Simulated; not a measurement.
Cubic ReO3, treated with LDA (PAW).

The run printed, among other lines:

```
Crystal: 4 atoms, lattice volume = 52.730 Å³
Basis set: ecut = 520 eV, 1365 PW (Γ), exchange–correlation on 60×60×60 points (8 copies of the dense FFT grid, shifted against one another)
Bands: 21, of which v1, the nominal top of the filled ones, is band 17 counted from 1 (16 counted from 0)
Symmetry: 48 space group operations
Space group: Pm-3m (ITA 221), of the structure as read, at distance tolerance 3.7e-5 Å
k-points: 120 of 2744
Functional: x = slater, c = lda
SCF iter   1: F=—  HF=-12272.765964 eV  |F-HF|=—  |Δ(HF+E_count)|=         —  Δρ=2.15e-2  dr2=2.47e-1
SCF iter   2: F=—  HF=-12272.720394 eV  |F-HF|=—  |Δ(HF+E_count)|=   4.56e-2  Δρ=8.42e-3  dr2=1.60e-2
  ...
SCF iter   6: F=—  HF=-12272.714321 eV  |F-HF|=—  |Δ(HF+E_count)|=   3.14e-6  Δρ=4.18e-6  dr2=7.47e-9
SCF iter   7: F=-12272.714321 eV  HF=-12272.714321 eV  |F-HF|=2.00e-11  |Δ(HF+E_count)|=  5.82e-11  Δρ=3.55e-7  dr2=2.84e-11
SCF 1 converged in 7 iterations: F = -12272.714321 eV  dr2 = 2.84e-11
SCF converged after 7 iterations
Free energy (F): -12272.714321 eV
Internal energy: -12272.702627 eV  (E = F + TS)
E sigma→0 (E₀):  -12272.708474 eV
Fermi energy:    7.823631 eV
--- Forces (eV/Å), atoms counted from 1 ---
  atom   1  Re    -0.00000000     0.00000000     0.00000000
  atom   2  O      0.00000000    -0.00000000    -0.00000000
  atom   3  O      0.00000000     0.00000000    -0.00000000
  atom   4  O      0.00000000     0.00000000     0.00000000
--- Stress (GPa, compression-positive) ---
       -5.550693       0.000000       0.000000
        0.000000      -5.550693       0.000000
        0.000000       0.000000      -5.550693
  P = ⅓ Tr σ = -5.5507 GPa (-55.507 kbar)
```

Write an input file that could have produced this run (the log leaves some choices open).

Several could match; the one computed here: 
Input:
```yaml
crystal:
  lattice:
    - [3.7499, 0.0, 0.0]
    - [0.0, 3.7499, 0.0]
    - [0.0, 0.0, 3.7499]
  atoms:
    - { symbol: Re, position: [0.0, 0.0, 0.0] }
    - { symbol: O, position: [0.5, 0.0, 0.0] }
    - { symbol: O, position: [0.0, 0.5, 0.0] }
    - { symbol: O, position: [0.0, 0.0, 0.5] }
basis:
  ecutwfc: 520
  ecutrho_ratio: 4
  xc_grid: 2
kpoints:
  mp_grid: { grid: [14, 14, 14] }
hamiltonian:
  xc: lda
  dispersion: none
  pseudopotentials: { kind: paw }
scf:
  occupations: { method: fermi_dirac, width: 0.05 }
  convergence: { dr2_threshold: 0.0000000004 }
output:
  forces: true
  stress: true
  eigenvalues: true
```

The PAW data were made under PBE.

Note: cell and atoms aren't relaxed at this level (pressure -5.6 GPa).
